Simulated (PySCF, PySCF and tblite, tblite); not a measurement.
# C4H9NS: a path driven as rotation about a bond, and NMR exchange

Aim: the barrier and rate of rotation about a bond in C4H9NS (`CSN=C(C)C`), and what it does to NMR lines.

Programs: PySCF 2.14.0 with density-fitted response routines of our own, and tblite 0.8.0. All values are computed, except where a source is named. Atoms count from 0 throughout.

## 1. The molecule as given

15 atoms, charge 0, multiplicity 1; geometry from: force field or distance geometry start.

Bonds of the start (Å): C0–H6 1.08, C0–H7 1.10, C0–H8 1.09, C0–S1 1.81, C3–C4 1.50, C3–C5 1.52, C4–H10 1.09, C4–H11 1.09, C4–H9 1.10, C5–H12 1.08, C5–H13 1.08, C5–H14 1.09, N2–C3 1.31, S1–N2 1.65.

## 2. GFN2-xTB relaxation, start minimum

Job settings and geometry (Å):

```
{"job": {"xc": "GFN2-xTB", "basis": "xTB", "kind": "relax"}, "charge": 0, "multiplicity": 1}
C      2.950700     0.299100    -0.226200
S      1.598100    -0.898900    -0.058700
N      0.461900     0.302000    -0.103200
C     -0.805600    -0.000500    -0.025800
C     -1.806500     1.120400    -0.067200
C     -1.373100    -1.403600     0.137000
H      3.901200    -0.221000    -0.225900
H      2.940300     1.016800     0.610900
H      2.854200     0.843500    -1.168200
H     -2.479600     0.966900    -0.920400
H     -2.393600     1.131400     0.847200
H     -1.303000     2.081600    -0.186800
H     -1.090200    -2.018500    -0.707400
H     -2.456000    -1.366000     0.185700
H     -1.003100    -1.845200     1.067100
```

Launch:

```console
> OMP_NUM_THREADS=1 python ens_run.py task.json out
```

One launch serves the whole session.

Standard output:

```text
step      E/eV     max force
  0    -525.24098    2.788
  1    -525.30486    2.038
  2    -525.33733    0.363
  3    -525.34902    0.261
  4    -525.35453    0.164
  5    -525.35681    0.152
  6    -525.35825    0.104
  7    -525.35894    0.069
  8    -525.35947    0.073
  9    -525.36002    0.090
 10    -525.36059    0.085
 11    -525.36106    0.053
 12    -525.36140    0.041
 13    -525.36167    0.048
 14    -525.36191    0.045
 15    -525.36208    0.032
 16    -525.36217    0.022
 17    -525.36222    0.022
 18    -525.36226    0.018
 19    -525.36228    0.013
 20    -525.36230    0.011
 21    -525.36230    0.006
 22    -525.36231    0.004
 23    -525.36231    0.003
 24    -525.36231    0.003
 25    -525.36231    0.002
```

The energy fell by 0.121 eV, and the atoms moved 0.03 Å (root mean square).

## 3. Relaxed scan, rotation

Job settings and geometry (Å):

```
{"job": {"xc": "GFN2-xTB", "basis": "xTB", "coordinate": [["t", [4, 3, 2, 1], 0.5], ["t", [5, 3, 2, 1], 0.5]], "kind": "drive"}, "charge": 0, "multiplicity": 1}
C      2.981518     0.323075    -0.230207
S      1.615631    -0.863525    -0.056395
N      0.398451     0.257050    -0.101257
C     -0.837485    -0.013668    -0.015214
C     -1.805680     1.125241    -0.073522
C     -1.392808    -1.396729     0.141465
H      3.905717    -0.245628    -0.221891
H      2.952439     1.016546     0.603913
H      2.868248     0.854074    -1.169729
H     -2.485269     0.990081    -0.914234
H     -2.399707     1.152238     0.839327
H     -1.276794     2.067185    -0.186461
H     -1.064994    -2.014489    -0.695673
H     -2.477665    -1.395102     0.190671
H     -0.986016    -1.848357     1.047265
```

Standard output:

```text
point  coordinate     E/eV
  0    103.900     -525.30396
  1    118.100     -525.14126
  2    133.100     -524.91741
  3    150.000     -524.82356
  4    165.000     -524.83020
  5    180.000     -524.83268
  6    195.100     -524.81879
  7    210.000     -524.83378
  8    225.900     -524.89057
  9    240.900     -525.00713
 10    255.500     -525.08804
 11    270.000     -525.11265
```

The highest point is number 6, 11.2 kcal/mol above the first.

## 4. Nudged elastic band, leg 1

Changed since step 3:

```diff
@@ -1,2 +1,2 @@
-{"job": {"xc": "GFN2-xTB", "basis": "xTB", "coordinate": [["t", [4, 3, 2, 1], 0.5], ["t", [5, 3, 2, 1], 0.5]], "kind": "drive"}, "charge": 0, "multiplicity": 1}
+{"job": {"xc": "GFN2-xTB", "basis": "xTB", "kind": "neb"}, "charge": 0, "multiplicity": 1}
 C      2.981518     0.323075    -0.230207
```

Standard output:

```text
image   E - E0 / eV
  0       0.0000
  1       0.2640
  2       0.2850
  3       0.0373
  4       0.5415
  5       0.2752
  6       0.2381
```

The run did not converge, so its numbers are no properties of the molecule.

## 5. Saddle search, leg 1

Job settings and geometry (Å):

```
{"job": {"xc": "GFN2-xTB", "basis": "xTB", "kind": "saddle"}, "charge": 0, "multiplicity": 1}
C      2.829234     0.688449    -0.282976
S      1.966466    -0.948500    -0.164128
N      0.450555    -0.632364    -0.031416
C     -0.770599    -0.388300     0.060486
C     -1.305838     1.020556     0.032954
C     -1.773925    -1.493095     0.258070
H      3.887155     0.461678    -0.358957
H      2.637701     1.259449     0.620166
H      2.484294     1.221450    -1.162886
H     -1.947304     1.155172    -0.837720
H     -1.898679     1.216773     0.925584
H     -0.491368     1.738537    -0.016538
H     -1.356181    -2.442002    -0.072698
H     -2.691329    -1.283157    -0.288948
H     -2.020183    -1.574645     1.319006
```

Standard output:

```text
step      E/eV     max force
  0    -524.82356   0.0916
  1    -524.82802   0.1555
  2    -524.83008   0.0742
  3    -524.82870   0.2851
  4    -524.83105   0.0337
  5    -524.83178   0.0865
  6    -524.83159   0.0097
  7    -524.83208   0.0296
  8    -524.83180   0.0070
  9    -524.83207   0.0110
 10    -524.83231   0.0132
 11    -524.83254   0.0101
 12    -524.83282   0.0169
 13    -524.83305   0.0200
 14    -524.83322   0.0181
 15    -524.83332   0.0313
 16    -524.83340   0.0081
 17    -524.83341   0.0014
lowest wavenumbers (cm-1): -247.6 78.8 104.8 121.7 133.9 196.1
```

Point group Cs; 1 imaginary mode, 248i cm⁻¹, carried by N2. Steps downhill from it reached both ends.

At the saddle the angle S1–N2–C3 (179°) is nearly straight.

## 6. Shieldings, start: BP86/pcSseg-1 in tetrahydrofuran

Job settings and geometry (Å):

```
{"job": {"kind": "nmr", "xc": "BP86", "basis": "pcSseg-1", "solvent": "tetrahydrofuran", "pop": false}, "charge": 0, "multiplicity": 1}
C      2.981518     0.323075    -0.230207
S      1.615631    -0.863525    -0.056395
N      0.398451     0.257050    -0.101257
C     -0.837485    -0.013668    -0.015214
C     -1.805680     1.125241    -0.073522
C     -1.392808    -1.396729     0.141465
H      3.905717    -0.245628    -0.221891
H      2.952439     1.016546     0.603913
H      2.868248     0.854074    -1.169729
H     -2.485269     0.990081    -0.914234
H     -2.399707     1.152238     0.839327
H     -1.276794     2.067185    -0.186461
H     -1.064994    -2.014489    -0.695673
H     -2.477665    -1.395102     0.190671
H     -0.986016    -1.848357     1.047265
```

Standard output:

```text
coarse grid: 12616 points
cycle   1  E = -610.6411705733  dE =  4.713e-01  |g| = 5.644e-01  |ddm| = 3.507e+00
cycle   2  E = -610.5420347480  dE =  9.914e-02  |g| = 8.421e-01  |ddm| = 1.362e+00
cycle   3  E = -610.7171515394  dE = -1.751e-01  |g| = 1.690e-01  |ddm| = 9.071e-01
cycle   4  E = -610.7228915860  dE = -5.740e-03  |g| = 5.198e-02  |ddm| = 1.701e-01
cycle   5  E = -610.7234068664  dE = -5.153e-04  |g| = 2.250e-02  |ddm| = 7.109e-02
cycle   6  E = -610.7235289689  dE = -1.221e-04  |g| = 5.880e-03  |ddm| = 2.791e-02
cycle   7  E = -610.7235365209  dE = -7.552e-06  |g| = 1.992e-03  |ddm| = 7.479e-03
final grid: 115920 points
cycle   8  E = -610.7738468939  dE = -4.225e-05  |g| = 7.337e-03  |ddm| = 3.121e-02
cycle   9  E = -610.7738215835  dE =  2.531e-05  |g| = 1.246e-02  |ddm| = 1.459e-02
cycle  10  E = -610.7738584974  dE = -3.691e-05  |g| = 2.128e-03  |ddm| = 1.018e-02
cycle  11  E = -610.7738595928  dE = -1.095e-06  |g| = 4.362e-04  |ddm| = 1.997e-03
cycle  12  E = -610.7738596322  dE = -3.941e-08  |g| = 1.779e-04  |ddm| = 5.759e-04
cycle  13  E = -610.7738596399  dE = -7.620e-09  |g| = 3.875e-05  |ddm| = 1.921e-04
cycle  14  E = -610.7738596402  dE = -3.847e-10  |g| = 1.515e-05  |ddm| = 6.423e-05
converged SCF energy = -610.7738596402

GIAO shielding tensors (ppm)
atom      isotropic    diamagn.    paramagn.     s11        s22        s33       span
  0 C      150.467     252.129    -101.662    121.443    150.313    179.644     58.200
  1 S      276.663    1059.039    -782.376     22.035    191.873    616.081    594.045
  2 N      -67.301     333.822    -401.123   -303.366    -67.150    168.612    471.978
  3 C       19.998     255.688    -235.690    -66.772      1.794    124.973    191.745
  4 C      147.947     249.810    -101.863    124.617    135.685    183.539     58.922
  5 C      159.605     252.315     -92.711    144.347    151.939    182.528     38.181
  6 H       29.503      28.784       0.719     25.636     26.467     36.405     10.768
  7 H       28.761      30.842      -2.081     24.682     27.201     34.401      9.719
  8 H       28.759      30.742      -1.983     24.684     27.194     34.398      9.714
  9 H       29.325      29.325      -0.000     26.348     27.957     33.669      7.321
 10 H       29.325      29.456      -0.131     26.347     27.962     33.666      7.319
 11 H       29.755      31.048      -1.292     26.301     29.075     33.890      7.589
 12 H       29.888      30.511      -0.623     26.300     28.803     34.561      8.261
 13 H       29.529      29.699      -0.170     25.479     29.316     33.793      8.313
 14 H       29.884      30.626      -0.742     26.310     28.772     34.570      8.260
```

Run time: 12 s. Hardware: 1 thread of Arm Neoverse V1, shared host; peak memory 0.69 GiB.

This run: HOMO -5.22 eV, LUMO -0.92 eV; dipole 1.00 D.

(Continued in part 2 of 2.)
